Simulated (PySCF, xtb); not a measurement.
One start, two levels: ethanethiol (intended: SMILES CCS), torsions set: C1-C2-S3-H9 = 120 deg, H4-C1-C2-S3 = 180 deg.

```xyz
9

C     -0.7139    -0.4891     0.6320
C      0.3203    -0.1676    -0.4290
S      0.2674     1.5876    -0.9389
H     -0.6472    -1.5402     0.9051
H     -1.7183    -0.2889     0.2640
H     -0.5452     0.1141     1.5213
H      1.3319    -0.3114    -0.0492
H      0.1862    -0.7791    -1.3212
H      1.5185     1.8746    -0.5841
```
Charge 0, spin multiplicity 1.

With GFN2-xTB in xtb the first stationary point (minimum) lies 2.05 kcal/mol below the start; the intended bonds are there; point group C1.

Task: What does B3LYP-D3(BJ)/def2-SVP, restricted, density fitting (PySCF) give from the same start?

Result: The same connectivity: the first stationary point (minimum) lies 2.59 kcal/mol below the start; the intended bonds are there; point group C1.
Distances (Å): C1–C2 1.523, C1–H4 1.103, C1–H5 1.101, C1–H6 1.102, C2–S3 1.837, C2–H7 1.101, C2–H8 1.101, S3–H9 1.354; angles (°): C2–C1–H4 110.6, C2–C1–H5 111.0, C2–C1–H6 111.1, H4–C1–H5 108.5, H4–C1–H6 107.7, H5–C1–H6 107.7, C1–C2–S3 114.3, C1–C2–H7 111.5, C1–C2–H8 110.9, S3–C2–H7 109.1, S3–C2–H8 103.9, H7–C2–H8 106.8, C2–S3–H9 96.5.  Bonds are judged by distance (1.2 times the sum of covalent radii, 1.32 for bridging hydrogen, 1.5 where pieces are held stiffly; atoms across a flat four-ring of two O, N, S or halogen bridges, and doubly bridged s-block atoms, are not joined).
